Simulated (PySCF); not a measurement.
# CH5Al (AlH2Me) at 6 levels

We compute a comparison of 6 runs (B3LYP/STO-3G, M06-2X/STO-3G, PBE/STO-3G, PBE0/STO-3G, SVWN5/STO-3G, r2SCAN/STO-3G) of CH5Al (AlH2Me). Input form: a Python script.

The calculation is run with PySCF 2.14.0.

### 1 Starting point

CH5Al: 7 atoms, total charge 0, spin state singlet. SMILES: `[H][Al]([H])[CH3]`. Geometry: a GFN2-xTB relaxation, a rough one for these elements and not checked as a minimum.

Bond lengths: Al1–C4 1.985 Å, Al1–H2 1.551 Å, Al1–H3 1.551 Å, C4–H5 1.097 Å, C4–H6 1.098 Å, C4–H7 1.098 Å. Angles: Al1–C4–H5 113.2°, Al1–C4–H6 112.2°, Al1–C4–H7 112.2°, H2–Al1–C4 123.8°, H3–Al1–C4 123.7°, H5–C4–H6 106.1°, H5–C4–H7 105.9°, H6–C4–H7 106.7°, H2–Al1–H3 112.5°.

### 2 A single-point energy at B3LYP/STO-3G (run 1)

Contents of job.py:

```python
# AlH2Me
from pyscf import gto, dft

mol = gto.Mole()
mol.atom = '''
Al     1.005788     1.749849    -0.005367
H      3.929893     1.947797     0.074587
H     -0.296838     4.375869    -0.062021
C     -0.863227    -1.501463    -0.005197
H     -1.093414    -2.312722    -1.899364
H     -2.776461    -1.304459     0.772577
H      0.094278    -2.954851     1.124765
'''
mol.unit = 'bohr'
mol.max_memory = 1860
mol.verbose = 3
mol.basis = 'sto-3g'
mol.build()

ks = dft.RKS(mol, xc='b3lyp')
ks.grids.level = 5
ks.conv_tol = 1e-10
ks.kernel()
if not ks.converged:
    ks = ks.newton().run(ks.mo_coeff, ks.mo_occ)

e_final = ks.e_tot
print(f'total energy: {e_final:.8f} hartree')
```

Command:

```
$ OMP_NUM_THREADS=1 python job.py
```

The log of the run:

```text
converged SCF energy = -280.145623047379
total energy: -280.14562305 hartree
```

It took 2.9 s on 1 thread of Arm Neoverse V1, shared host; peak memory 0.2 GiB.

### 3 The energy at M06-2X/STO-3G (run 2)

Contents of calc.py:

```python
# AlH2Me
from pyscf import gto, dft

mol = gto.M(
    atom='''
Al     1.005788     1.749849    -0.005367
H      3.929893     1.947797     0.074587
H     -0.296838     4.375869    -0.062021
C     -0.863227    -1.501463    -0.005197
H     -1.093414    -2.312722    -1.899364
H     -2.776461    -1.304459     0.772577
H      0.094278    -2.954851     1.124765
''',
    charge=0,
    max_memory=1860,
    basis='sto-3g',
    unit='bohr',
    verbose=3,
)

calc0 = dft.RKS(mol)
calc0.xc = 'm06-2x'
calc0.grids.level = 5
calc0.conv_tol = 1e-10
calc0.kernel()
if not calc0.converged:
    calc0 = calc0.newton().run(calc0.mo_coeff, calc0.mo_occ)

energy = calc0.e_tot
print(f'total energy: {energy:.8f} hartree')
```

Command:

```
$ OMP_NUM_THREADS=1 python calc.py
```

The log of the run:

```text
converged SCF energy = -280.133048854901
total energy: -280.13304885 hartree
```

Run time: 3.9 s. Hardware: 1 thread of Arm Neoverse V1, shared host; peak memory 0.21 GiB.

Runs 3 to 5 aren't shown in full; the table further down has their settings and results.

### 4 A single-point energy at r2SCAN/STO-3G (run 6)

Contents of geometry.xyz:

```xyz
7
CH5Al
Al     0.532240     0.925980    -0.002840
H      2.079610     1.030730     0.039470
H     -0.157080     2.315610    -0.032820
C     -0.456800    -0.794540    -0.002750
H     -0.578610    -1.223840    -1.005100
H     -1.469240    -0.690290     0.408830
H      0.049890    -1.563640     0.595200
```

Contents of job.py:

```python
# AlH2Me
from pyscf import gto, dft

system = gto.Mole()
system.atom = 'geometry.xyz'
system.spin = 0
system.verbose = 4
system.basis = 'sto-3g'
system.max_memory = 1860
system.build()

mf = dft.RKS(system)
mf.xc = 'r2scan'
mf.conv_tol = 1e-10
mf.grids.level = 5
mf.kernel()
if not mf.converged:
    mf = mf.newton().run(mf.mo_coeff, mf.mo_occ)

e_tot = mf.e_tot
print('E = %.10f Eh' % e_tot)
```

Command:

```
$ OMP_NUM_THREADS=1 python job.py
```

The log of the run:

```text
PySCF version 2.14.0

[... 74 lines left out ...]
converged SCF energy = -280.076374024117
E = -280.0763740241 Eh
```

Wall time 4.2 s (1 thread of Arm Neoverse V1, shared host); peak memory 0.21 GiB.

### 5 All runs side by side

| run | level | energy (Eh) | dipole moment (D) | HOMO energy (eV) | LUMO energy (eV) | wall time |
| --- | --- | --- | --- | --- | --- | --- |
| 1 | B3LYP/STO-3G | -280.145623 | 0.21 | -5.50 | 3.96 | 2.9 s |
| 2 | M06-2X/STO-3G | -280.133049 | 0.19 | -6.96 | 5.19 | 3.9 s |
| 3 | PBE/STO-3G | -279.912122 | 0.25 | -4.26 | 3.14 | 2.9 s |
| 4 | PBE0/STO-3G | -279.967163 | 0.21 | -5.66 | 4.34 | 2.8 s |
| 5 | SVWN5/STO-3G | -278.623498 | 0.26 | -4.07 | 2.98 | 2.1 s |
| 6 | r2SCAN/STO-3G | -280.076374 | 0.24 | -4.65 | 3.60 | 4.2 s |

### 6 Summary of results

```
            quantity          value
 run 6: total energy  -280.07637 Eh
run 6: dipole moment         0.24 D
  run 6: HOMO energy       -4.65 eV
  run 6: LUMO energy        3.60 eV
run 6: HOMO–LUMO gap        8.25 eV
```

In words: The dipole moment (its size) runs from 0.19 D (M06-2X/STO-3G) to 0.26 D (SVWN5/STO-3G). The HOMO–LUMO gap runs from 7.06 eV (SVWN5/STO-3G) to 12.16 eV (M06-2X/STO-3G). Totals of different functionals can't be ranked against each other. In runs 1, 2, 3, 4, 5, 6 the basis is minimal, so the values are rough. All runs together took 19 s, the longest 4.2 s.
